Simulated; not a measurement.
The gradient vanishes at this geometry of SiH4 (point group D4h).

```xyz
5

Si     0.0000     0.0000     0.0000
H      1.5318     0.0000     0.0000
H      0.0000     1.5318     0.0000
H     -1.5318     0.0000     0.0000
H      0.0000    -1.5318     0.0000
```
Charge 0, spin multiplicity 1.

Problem. Is this stationary point a minimum or a saddle point for frozen-core CCSD(T)/def2-TZVP, restricted? Give the evidence from the Hessian.

Solution. First-order saddle, 2579i cm⁻¹. Vibrational wavenumbers (cm⁻¹): 2579i, 986, 1191, 1191, 1457, 1816, 1973, 1973, 2045. The lowest imaginary mode moves mainly H2, H3, H4, H5. Stepping along it and relaxing lowers the energy by 91.0 kcal/mol: the bonds are kept, in a shape that is tetrahedral (that point against this one: H–Si 1.48 against 1.53 Å; sorted bond angles differing by up to 71°), and the point group is then Td (minimum). At the planar point the restricted reference determinant is stable and the T1 diagnostic is 0.0096.
